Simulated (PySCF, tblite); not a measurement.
**Complex of hydrogen bromide and hydrogen sulfide**

A gas-phase complex of hydrogen bromide and hydrogen sulfide; neutral, singlet. The structure comes from a short search (6 tight-binding starts) and was relaxed by PBE0-D3(BJ)/def2-TZVPD; another way of binding may lie lower. Frequencies by PBE0-D3(BJ)/def2-TZVPD show no clear imaginary mode.

```tsv
part	name	SMILES	atoms	charge	multiplicity
1	hydrogen bromide	Br	1–2	0	1
2	hydrogen sulfide	S	3–5	0	1
```

```xyz
5

Br    0.830    0.224   -0.251
H    -0.380   -0.179    0.425
S    -2.310   -0.979    1.519
H    -1.600   -1.475    2.545
H    -2.250   -2.139    0.845
```
(Å; atoms numbered from 1)

```
contact  kind (by geometry)  distance (Å)  angle (°)
H2···S3       hydrogen bond         2.358        176
```

Interaction energies are complex less parts, with the parts frozen as they stand in it; counterpoise-corrected, in kcal/mol (PySCF).

**Question.** Give the interaction energy at each level run.

**Answer.** 
```tsv
level	interaction	superposition error removed
wB97M-D3(BJ)/def2-TZVPD	-2.90	-0.22
PBE0-D3(BJ)/def2-TZVPD	-4.28	-0.21
```

**Question.** What holds them together? Decompose the wB97M-D3(BJ)/def2-TZVPD energy: frozen parts, their antisymmetrised product, then relaxation.

**Answer.** electrostatic -6.8, Pauli repulsion +9.8, orbital relaxation -5.2, dispersion correction -1.0 kcal/mol, which sum to the value before the counterpoise correction; the Pauli term holds the exchange-correlation of the frozen density too. Of the attraction, 52 % is electrostatic, 40 % is orbital relaxation, 8 % is dispersion correction.

The parts were also relaxed and run alone, at the levels used for the complex: vibrations by PBE0-D3(BJ)/def2-TZVPD; shieldings by PBE0/pcSseg-2; core levels by delta-SCF with SCAN, pcX-2 on the ionised atom and pcseg-1 elsewhere, spin-free X2C (2p3/2 is the spin-free 2p value less a third of a first-order spin-orbit splitting).

Values alone: Br1–H2 bond (Å): 1.421; stretch carried by H2 (cm⁻¹, harmonic): 2671; its infrared intensity (km/mol): 14; shielding of H2 (ppm): 30.90; shielding of S3 (ppm): 712.6; shielding of Br1 (ppm): 2594.7; S3 2p3/2 core level (eV): 170.37.

**Question.** What does binding change?

**Answer.** 
```csv
property,alone,in the complex,change
Br1–H2 bond (Å),1.421,1.444,+0.023
"stretch carried by H2 (cm⁻¹, harmonic)",2671,2388,-283
its infrared intensity (km/mol),14,890,
shielding of H2 (ppm),30.90,26.28,-4.62
shielding of S3 (ppm),712.6,684.8,-27.8
shielding of Br1 (ppm),2594.7,2548.7,-46.0
S3 2p3/2 core level (eV),170.37,170.91,+0.54
```

**Question.** What are the binding energy from relaxed parts (wB97M-D3(BJ)/def2-TZVPD), and ΔH and ΔG of association at 298.15 K and 1 atm?

**Answer.** -2.70 kcal/mol, -1.23 with zero-point energy; ΔH -1.7 and ΔG +4.9 kcal/mol, from harmonic vibrations by PBE0-D3(BJ)/def2-TZVPD with low modes damped.

Shieldings and excitations lack spin-orbit coupling, which matters at and next to atoms heavier than Zn.

The 5 runs behind this took 4.9 min in all, one thread each of Arm Neoverse N1 on a shared host, launched as `OMP_NUM_THREADS=1 python cluster_run.py task.json out`.
